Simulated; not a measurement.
Born–Oppenheimer molecular dynamics of CH7N2O (11 atoms, charge 1, multiplicity 1). It starts from a relaxed structure.

Method: UKS B3LYP-D4/STO-3G.

```json
{"ensemble": "NVT, Langevin thermostat", "time step": "0.5 fs", "steps asked": "172", "set temperature": "1500 K", "friction": "0.05 /fs", "seed": "522334"}
```

Frames 5 fs apart, positions in Å, forces in eV/Å.

Velocities at 15.0 fs (Å/ps):

```
N -0.24 -12.12 11.15
H 15.17 -26.68 -18.31
H -23.90 -22.53 21.41
H -13.02 -19.14 -18.85
H 2.46 8.93 9.02
N -7.20 -0.42 -13.91
C -5.42 -10.63 -5.00
O -7.69 10.26 9.81
H 41.35 33.09 -9.72
H -30.01 -77.28 -47.08
H -33.53 45.42 6.82
```

```xyz
11
Properties=species:S:1:pos:R:3:forces:R:3 time_fs=15.0 energy_less_start_eV=1.442 T=1191
N 0.029 -0.290 -1.706 5.50 -4.60 -0.37
H -0.610 0.003 -2.427 -1.90 0.92 -1.58
H 0.094 -1.380 -1.657 -2.06 1.08 0.67
H 0.358 0.212 -0.708 1.07 1.04 2.04
H 1.028 -0.358 -2.166 -1.27 1.86 -0.09
N -0.738 -0.182 1.404 -1.48 -1.24 0.28
C 0.431 0.478 1.441 1.61 1.86 -2.76
O 1.099 0.674 0.316 -0.99 -0.76 0.61
H -1.057 -0.761 0.628 0.22 -0.47 -1.22
H -1.528 0.007 1.998 -0.95 0.40 2.00
H 0.682 1.024 2.371 0.26 -0.09 0.41
11
Properties=species:S:1:pos:R:3:forces:R:3 time_fs=20.0 energy_less_start_eV=1.699 T=1461
N 0.052 -0.394 -1.677 -1.72 2.22 -0.42
H -0.656 -0.088 -2.430 0.19 0.49 1.29
H -0.207 -1.376 -1.550 0.50 -1.83 0.05
H 0.391 0.229 -0.536 1.10 0.09 -0.72
H 0.926 -0.282 -2.205 1.50 -0.79 -0.55
N -0.775 -0.191 1.365 -2.75 -3.10 -2.24
C 0.441 0.424 1.415 -3.20 3.72 5.81
O 1.055 0.691 0.363 2.06 -0.23 -4.86
H -0.848 -0.701 0.375 -0.77 0.95 2.79
H -1.687 -0.280 1.992 2.73 0.43 -0.75
H 0.588 1.194 2.283 0.34 -1.97 -0.40
11
Properties=species:S:1:pos:R:3:forces:R:3 time_fs=25.0 energy_less_start_eV=1.638 T=1820
N 0.078 -0.478 -1.697 -1.22 0.74 1.27
H -0.813 -0.017 -2.143 2.27 -0.15 0.03
H -0.307 -1.484 -1.530 1.70 1.00 -0.58
H 0.610 0.249 -0.584 -0.72 -1.18 -0.29
H 1.004 -0.394 -2.256 -1.91 -0.86 -0.40
N -0.797 -0.262 1.296 2.72 2.28 2.48
C 0.384 0.417 1.440 -1.06 2.36 -0.63
O 1.064 0.694 0.363 1.38 0.07 -0.73
H -0.664 -0.693 0.437 -1.74 -2.98 -3.62
H -1.484 -0.338 2.026 -1.55 -0.76 1.14
H 0.594 1.135 2.248 0.12 -0.50 1.34
11
Properties=species:S:1:pos:R:3:forces:R:3 time_fs=30.0 energy_less_start_eV=1.523 T=1729
N 0.109 -0.558 -1.702 2.54 2.82 -1.66
H -0.711 0.019 -1.935 -1.05 0.18 -0.72
H -0.056 -1.500 -1.487 -1.42 -3.99 0.96
H 0.650 -0.045 -0.890 0.91 1.65 3.64
H 0.835 -0.588 -2.459 -0.32 0.35 -0.79
N -0.805 -0.320 1.237 -1.87 -1.34 1.54
C 0.308 0.453 1.423 3.36 1.73 -3.66
O 1.126 0.684 0.374 -2.10 -1.29 1.55
H -0.834 -0.993 0.381 -0.56 0.99 2.32
H -1.371 -0.437 2.170 0.50 -0.69 -2.39
H 0.414 0.964 2.435 0.01 -0.40 -0.78
11
Properties=species:S:1:pos:R:3:forces:R:3 time_fs=35.0 energy_less_start_eV=1.999 T=1333
N 0.186 -0.588 -1.747 -1.80 -2.64 0.04
H -0.721 0.080 -1.712 1.44 -2.30 -0.89
H -0.015 -1.700 -1.462 -0.18 3.73 -0.38
H 0.751 -0.084 -0.859 1.13 0.53 0.83
H 0.549 -0.779 -2.779 -0.17 1.62 1.83
N -0.842 -0.372 1.279 0.72 0.66 -0.29
C 0.313 0.512 1.356 -3.10 -3.31 1.12
O 1.142 0.637 0.387 -0.33 -0.06 -0.70
H -0.976 -1.116 0.595 0.39 -0.48 -1.62
H -1.374 -0.716 2.096 0.18 0.89 1.13
H 0.187 0.784 2.461 1.73 1.38 -1.07
11
Properties=species:S:1:pos:R:3:forces:R:3 time_fs=40.0 energy_less_start_eV=1.980 T=1363
N 0.228 -0.589 -1.785 -0.09 5.85 4.50
H -0.716 -0.144 -1.655 0.00 1.54 -0.63
H -0.100 -1.409 -1.432 -0.86 -6.80 1.97
H 0.921 -0.029 -0.676 -0.44 0.38 -0.51
H 0.292 -0.710 -2.756 1.33 -0.20 -4.11
N -0.853 -0.387 1.342 1.11 -1.04 -0.71
C 0.288 0.499 1.284 -2.11 -2.83 1.66
O 1.176 0.588 0.347 -0.25 -0.31 -1.34
H -0.771 -1.281 0.799 0.08 0.36 -1.10
H -1.260 -0.785 2.242 0.51 1.75 0.32
H 0.346 0.958 2.288 0.71 1.28 -0.04
11
Properties=species:S:1:pos:R:3:forces:R:3 time_fs=45.0 energy_less_start_eV=2.333 T=1084
N 0.271 -0.571 -1.776 -2.79 -1.24 -1.11
H -0.693 -0.131 -1.629 -0.15 0.07 0.19
H -0.021 -1.648 -1.460 1.24 2.70 -2.03
H 0.849 0.069 -0.570 0.32 -1.69 -2.99
H 0.228 -0.427 -2.946 1.18 -1.30 3.76
N -0.831 -0.375 1.386 1.80 -0.59 -1.02
C 0.259 0.468 1.244 3.35 4.00 2.00
O 1.214 0.520 0.311 -1.37 0.44 1.20
H -0.573 -1.208 0.758 -1.39 -0.12 0.94
H -1.041 -0.580 2.407 -0.41 -0.12 -0.45
H 0.591 1.347 1.987 -1.78 -2.17 -0.50
11
Properties=species:S:1:pos:R:3:forces:R:3 time_fs=50.0 energy_less_start_eV=1.738 T=1471
N 0.270 -0.567 -1.763 -2.75 3.39 1.21
H -0.680 -0.092 -1.582 0.36 -0.89 -0.71
H 0.139 -1.566 -1.697 0.15 -2.25 -0.34
H 0.807 -0.043 -0.891 1.64 -0.33 2.66
H 0.567 -0.194 -2.662 0.84 -0.10 -1.83
N -0.775 -0.360 1.386 -0.37 -0.23 2.45
C 0.258 0.536 1.264 5.32 -0.64 -5.52
O 1.232 0.453 0.293 -3.50 0.21 0.98
H -0.608 -1.154 0.698 -0.62 -0.28 1.25
H -0.951 -0.546 2.474 -0.35 -0.32 -2.73
H 0.515 1.391 1.839 -0.72 1.44 2.60
11
Properties=species:S:1:pos:R:3:forces:R:3 time_fs=55.0 energy_less_start_eV=1.234 T=1414
N 0.266 -0.564 -1.744 2.97 -2.76 -0.62
H -0.736 -0.273 -1.737 -0.28 0.52 -0.92
H 0.304 -1.654 -1.942 -0.37 2.04 0.75
H 0.863 -0.180 -0.658 -1.13 -0.62 -0.73
H 0.913 -0.196 -2.541 -1.85 0.24 0.76
N -0.727 -0.328 1.404 2.33 1.34 -2.26
C 0.375 0.639 1.250 -1.29 -1.36 0.07
O 1.237 0.442 0.252 -0.73 2.29 2.80
H -0.666 -1.180 0.767 0.17 0.64 0.32
H -0.935 -0.657 2.341 -0.69 0.11 1.98
H 0.299 1.578 2.043 0.87 -2.43 -2.15
11
Properties=species:S:1:pos:R:3:forces:R:3 time_fs=60.0 energy_less_start_eV=1.800 T=1052
N 0.263 -0.583 -1.741 1.63 -2.30 -1.72
H -0.711 -0.378 -2.079 -0.31 0.88 0.49
H 0.367 -1.584 -2.113 0.03 0.12 0.87
H 0.792 -0.373 -0.571 -0.87 1.54 -0.25
H 0.939 -0.120 -2.428 -0.64 0.52 0.45
N -0.658 -0.274 1.404 -0.21 -0.56 2.30
C 0.428 0.715 1.268 -1.75 -9.81 -6.58
O 1.229 0.457 0.218 -0.55 1.66 2.43
H -0.764 -1.145 0.783 0.94 1.31 0.02
H -1.085 -0.626 2.377 1.11 1.99 -1.87
H 0.349 1.418 1.979 0.62 4.65 3.86
11
Properties=species:S:1:pos:R:3:forces:R:3 time_fs=65.0 energy_less_start_eV=1.588 T=1275
N 0.211 -0.608 -1.751 2.02 -0.45 -2.57
H -0.689 -0.300 -2.266 0.03 -1.08 1.40
H 0.539 -1.629 -2.023 -1.15 1.82 0.16
H 0.696 -0.296 -0.667 -0.36 1.80 1.31
H 0.870 0.037 -2.313 0.09 -0.87 0.23
N -0.611 -0.192 1.428 1.03 -0.93 -3.73
C 0.420 0.702 1.242 2.14 2.07 1.83
O 1.219 0.530 0.211 -1.01 -0.32 0.04
H -0.789 -0.923 0.658 0.38 1.06 1.13
H -1.192 -0.338 2.207 -1.87 0.23 3.14
H 0.703 1.629 2.124 -1.28 -3.35 -2.95
11
Properties=species:S:1:pos:R:3:forces:R:3 time_fs=70.0 energy_less_start_eV=1.537 T=1258
N 0.194 -0.653 -1.793 -0.08 5.83 3.00
H -0.786 -0.481 -2.067 -0.55 -0.52 -0.43
H 0.537 -1.562 -1.927 1.22 -3.28 -1.20
H 0.658 -0.003 -0.530 -0.57 -1.72 -1.72
H 0.771 0.128 -2.215 -0.13 -1.29 -1.05
N -0.576 -0.137 1.441 -3.57 -1.44 0.96
C 0.425 0.722 1.253 0.29 -3.76 -5.08
O 1.189 0.607 0.175 0.29 1.15 0.82
H -0.808 -0.791 0.610 0.11 0.71 1.37
H -1.319 -0.055 2.248 1.57 -0.13 -1.51
H 0.737 1.427 1.880 1.42 4.45 4.85
```

Of the whole run (86 fs, mean temperature of the second half 1463 K): A run of 0.086 ps of so small a system gives no equilibrium averages. Limits of this set-up: minimal basis, the dipole of an ion depends on the origin.

The run took 16 min on 1 CPU thread of a shared host.
